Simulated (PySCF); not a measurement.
# MgNH2F (SMILES [NH2][Mg][F]) at wB97M-D3(BJ)/6-31+G(d) (Cartesian functions)

Aim: the energy difference between two shapes of MgNH2F at wB97M-D3(BJ)/6-31+G* (Cartesian functions), from 2 runs. Input form: a Python script.

Program for the calculation: PySCF 2.14.0.

7 further runs of the same task are left out: 1 that didn't finish, 6 set aside as unsound or not needed.

### Step 1. The molecule

MgNH2F: 5 atoms, total charge 0, spin state singlet. SMILES: `[NH2][Mg][F]`. The shape is that of a PBE0-D4/def2-TZVP optimisation.

Bond lengths: N1–Mg2 1.876 Å, Mg2–F3 1.755 Å, N1–H4 1.009 Å, N1–H5 1.009 Å. Angles: N1–Mg2–F3 180.0°, Mg2–N1–H4 126.3°, Mg2–N1–H5 126.3°, H4–N1–H5 107.3°.

### Step 2. The charge distribution at wB97M-D3(BJ)/6-31+G(d) (Cartesian functions)

Contents of input.py:

```python
import numpy
from pyscf import gto, scf, dft, lo

molecule = gto.Mole()
molecule.atom = '''
N       -0.550500       0.605900      -0.218900
Mg       0.668100      -0.744500       0.240100
F        1.808300      -2.007900       0.669400
H       -0.549300       1.554100       0.125000
H       -1.326800       0.518800      -0.857000
'''
molecule.basis = '6-31+g*'
molecule.cart = True
molecule.max_memory = 1860
molecule.spin = 0
molecule.verbose = 3
molecule.charge = 0
molecule.build()

calc0 = dft.RKS(molecule, xc='wb97m-d3bj')
calc0.kernel()

energy = calc0.e_tot
print('E = %.10f Eh' % energy)
dip = calc0.dip_moment()
pop, q = calc0.mulliken_pop()
quad = calc0.quad_moment()
occ = calc0.mo_coeff[:, calc0.mo_occ > 0]
iaos = lo.vec_lowdin(lo.iao.iao(molecule, occ), calc0.get_ovlp())
c = iaos.T @ calc0.get_ovlp() @ occ
pop_iao, q_iao = scf.hf.mulliken_pop(lo.iao.reference_mol(molecule), (c * calc0.mo_occ[calc0.mo_occ > 0]) @ c.T, numpy.eye(c.shape[0]), verbose=0)
print('IAO charges', numpy.round(q_iao, 4))
```

On the command line:

```bash
$ OMP_NUM_THREADS=1 python input.py
```

The program printed:

```text
converged SCF energy = -356.024686871808
E = -356.0246868718 Eh
Dipole moment(X, Y, Z, Debye): -1.42234,  1.57833, -0.53777
 ** Mulliken pop  **
pop of  0  N 1s           1.99422
pop of  0  N 2s           0.75710
pop of  0  N 3s           0.91713
pop of  0  N 4s          -0.09392
pop of  0  N 2px          0.83549
pop of  0  N 2py          0.79502
pop of  0  N 2pz          0.84777
pop of  0  N 3px          0.62089
pop of  0  N 3py          0.55098
pop of  0  N 3pz          0.64636
pop of  0  N 4px          0.10588
pop of  0  N 4py          0.06258
pop of  0  N 4pz          0.14178
pop of  0  N 3dxx        -0.00041
pop of  0  N 3dxy         0.00017
pop of  0  N 3dxz         0.00545
pop of  0  N 3dyy         0.01389
pop of  0  N 3dyz         0.00167
pop of  0  N 3dzz        -0.01005
pop of  1 Mg 1s           1.99937
pop of  1 Mg 2s           1.99413
pop of  1 Mg 3s           0.36304
pop of  1 Mg 4s           0.08631
pop of  1 Mg 5s          -0.00767
pop of  1 Mg 2px          1.98820
pop of  1 Mg 2py          1.98844
pop of  1 Mg 2pz          1.98642
pop of  1 Mg 3px          0.16241
pop of  1 Mg 3py          0.16362
pop of  1 Mg 3pz          0.10869
pop of  1 Mg 4px          0.01516
pop of  1 Mg 4py          0.02043
pop of  1 Mg 4pz         -0.00414
pop of  1 Mg 5px          0.00109
pop of  1 Mg 5py         -0.00004
pop of  1 Mg 5pz          0.00332
pop of  1 Mg 3dxx         0.00843
pop of  1 Mg 3dxy         0.02371
pop of  1 Mg 3dxz         0.02482
pop of  1 Mg 3dyy         0.00775
pop of  1 Mg 3dyz         0.03628
pop of  1 Mg 3dzz        -0.02773
pop of  2  F 1s           1.99440
pop of  2  F 2s           0.95097
pop of  2  F 3s           0.96685
pop of  2  F 4s          -0.00133
pop of  2  F 2px          1.09191
pop of  2  F 2py          1.08983
pop of  2  F 2pz          1.09806
pop of  2  F 3px          0.69737
pop of  2  F 3py          0.69600
pop of  2  F 3pz          0.70142
pop of  2  F 4px          0.08267
pop of  2  F 4py          0.07460
pop of  2  F 4pz          0.11371
pop of  2  F 3dxx         0.01772
pop of  2  F 3dxy         0.00139
pop of  2  F 3dxz         0.00064
pop of  2  F 3dyy         0.01947
pop of  2  F 3dyz         0.00076
pop of  2  F 3dzz         0.01132
pop of  3  H 1s           0.50349
pop of  3  H 2s           0.12562
pop of  4  H 1s           0.50348
pop of  4  H 2s           0.12563
 ** Mulliken atomic charges  **
charge of    0N =     -1.19200
charge of    1Mg =      1.05797
charge of    2F =     -0.60776
charge of    3H =      0.37089
charge of    4H =      0.37089
Traceless quadrupole moment (Debye*A):

IAO charges [-1.2741  1.6793 -0.8924  0.2436  0.2436]
```

Wall time 11 s (1 thread of Intel Xeon Platinum 8488C (Sapphire Rapids), shared host); peak memory 0.34 GiB.

Atomic charges (e):

```tsv
atom	Mulliken	IAO
N1	-1.192	-1.274
Mg2	+1.058	+1.679
F3	-0.608	-0.892
H4	+0.371	+0.244
H5	+0.371	+0.244
```

### Step 3. The distorted shape

Contents of calc.py:

```python
import numpy
from pyscf import gto, scf, dft, lo

mol = gto.Mole()
mol.atom = '''
N       -0.549692       0.633339      -0.229406
Mg       0.693435      -0.771146       0.248043
F        1.781986      -2.013309       0.672002
H       -0.551593       1.568056       0.102028
H       -1.306752       0.484838      -0.859721
'''
mol.spin = 0
mol.max_memory = 1860
mol.verbose = 3
mol.basis = '6-31+g*'
mol.cart = True
mol.build()

myscf = dft.RKS(mol)
myscf.xc = 'wb97m-d3bj'
myscf.kernel()

etot = myscf.e_tot
print('E(%s) = %.9f' % ('WB97M-D3(BJ)', etot))
dip = myscf.dip_moment()
pop, q = myscf.mulliken_pop()
quad = myscf.quad_moment()
occ = myscf.mo_coeff[:, myscf.mo_occ > 0]
iaos = lo.vec_lowdin(lo.iao.iao(mol, occ), myscf.get_ovlp())
c = iaos.T @ myscf.get_ovlp() @ occ
pop_iao, q_iao = scf.hf.mulliken_pop(lo.iao.reference_mol(mol), (c * myscf.mo_occ[myscf.mo_occ > 0]) @ c.T, numpy.eye(c.shape[0]), verbose=0)
print('IAO charges', numpy.round(q_iao, 4))
```

On the command line:

```bash
$ OMP_NUM_THREADS=1 python calc.py
```

The program printed:

```text
converged SCF energy = -356.021816669887
E(WB97M-D3(BJ)) = -356.021816670
Dipole moment(X, Y, Z, Debye): -1.16059,  1.25523, -0.47802
 ** Mulliken pop  **
pop of  0  N 1s           1.99418
pop of  0  N 2s           0.75686
pop of  0  N 3s           0.90601
pop of  0  N 4s          -0.07571
pop of  0  N 2px          0.83607
pop of  0  N 2py          0.79586
pop of  0  N 2pz          0.85244
pop of  0  N 3px          0.61706
pop of  0  N 3py          0.54022
pop of  0  N 3pz          0.64619
pop of  0  N 4px          0.10790
pop of  0  N 4py          0.06384
pop of  0  N 4pz          0.14606
pop of  0  N 3dxx        -0.00155
pop of  0  N 3dxy         0.00013
pop of  0  N 3dxz         0.00555
pop of  0  N 3dyy         0.01445
pop of  0  N 3dyz         0.00160
pop of  0  N 3dzz        -0.00983
pop of  1 Mg 1s           1.99937
pop of  1 Mg 2s           1.99400
pop of  1 Mg 3s           0.35915
pop of  1 Mg 4s           0.08166
pop of  1 Mg 5s          -0.00693
pop of  1 Mg 2px          1.98813
pop of  1 Mg 2py          1.98857
pop of  1 Mg 2pz          1.98642
pop of  1 Mg 3px          0.15516
pop of  1 Mg 3py          0.16225
pop of  1 Mg 3pz          0.10789
pop of  1 Mg 4px          0.01308
pop of  1 Mg 4py          0.01885
pop of  1 Mg 4pz         -0.00358
pop of  1 Mg 5px          0.00114
pop of  1 Mg 5py         -0.00017
pop of  1 Mg 5pz          0.00325
pop of  1 Mg 3dxx         0.00825
pop of  1 Mg 3dxy         0.02195
pop of  1 Mg 3dxz         0.02445
pop of  1 Mg 3dyy         0.00733
pop of  1 Mg 3dyz         0.03655
pop of  1 Mg 3dzz        -0.02653
pop of  2  F 1s           1.99440
pop of  2  F 2s           0.94908
pop of  2  F 3s           0.97101
pop of  2  F 4s           0.00727
pop of  2  F 2px          1.09533
pop of  2  F 2py          1.09431
pop of  2  F 2pz          1.09742
pop of  2  F 3px          0.70167
pop of  2  F 3py          0.70055
pop of  2  F 3pz          0.70320
pop of  2  F 4px          0.08068
pop of  2  F 4py          0.07090
pop of  2  F 4pz          0.10814
pop of  2  F 3dxx         0.01781
pop of  2  F 3dxy         0.00147
pop of  2  F 3dxz         0.00070
pop of  2  F 3dyy         0.02029
pop of  2  F 3dyz         0.00088
pop of  2  F 3dzz         0.01099
pop of  3  H 1s           0.50991
pop of  3  H 2s           0.11497
pop of  4  H 1s           0.50914
pop of  4  H 2s           0.12229
 ** Mulliken atomic charges  **
charge of    0N =     -1.19732
charge of    1Mg =      1.07976
charge of    2F =     -0.62612
charge of    3H =      0.37512
charge of    4H =      0.36857
Traceless quadrupole moment (Debye*A):

IAO charges [-1.2711  1.6736 -0.8961  0.2491  0.2444]
```

Wall time 8.1 s (1 thread of Intel Xeon Platinum 8488C (Sapphire Rapids), shared host); peak memory 0.34 GiB.

Atomic charges (e):

```tsv
atom	Mulliken	IAO
N1	-1.197	-1.271
Mg2	+1.080	+1.674
F3	-0.626	-0.896
H4	+0.375	+0.249
H5	+0.369	+0.244
```

### Step 4. Results

At wB97M-D3(BJ)/6-31+G* (Cartesian functions):

| quantity | value |
| --- | --- |
| first shape: total energy | -356.02469 Eh |
| first shape: dipole moment | 2.19 D |
| first shape: HOMO energy | -9.05 eV |
| first shape: LUMO energy | -0.38 eV |
| first shape: HOMO–LUMO gap | 8.67 eV |
| first shape: dispersion energy | -7.13 kJ/mol |
| distorted shape: total energy | -356.02182 Eh |
| distorted shape: dipole moment | 1.78 D |
| distorted shape: HOMO energy | -8.90 eV |
| distorted shape: LUMO energy | -0.38 eV |
| distorted shape: HOMO–LUMO gap | 8.52 eV |
| distorted shape: dispersion energy | -7.11 kJ/mol |
| energy change with the atoms displaced | 0.078 eV |

With the atoms displaced the energy rises by 0.08 eV (7.5 kJ/mol). The first shape isn't relaxed at this level, so the change isn't measured from a minimum. Mulliken charges (first shape) run from -1.19 on N1 to +1.06 on Mg2; in a basis this large or diffuse they mean little.
